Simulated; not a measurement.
bcc W, treated with r²SCAN (plane waves, PAW).

A relaxed, unreconstructed slab of the (111) face has 18 atoms, two equal faces of 17.391 Å² each and an energy of -187143.0782 eV. A bulk cell of 3 atoms with the same orientation and in-plane k mesh has -31191.9006 eV. Energies are extrapolated to zero smearing.

Numerical settings: plane-wave cutoff 500 eV, 18×18×1 k mesh (along the axes of the cell as run), Fermi–Dirac smearing 0.1 eV, scalar-relativistic PAW data made under PBE.

Worked out: γ = (E_slab − N E_bulk per atom)/2A = [-187143.0782 − 18 × (-31191.9006/3)]/(2 × 17.391) = 0.2394 eV/Å². With 16.022 J/m² per eV/Å² this is 3.83 J/m², or 4.16 eV per surface cell and face.
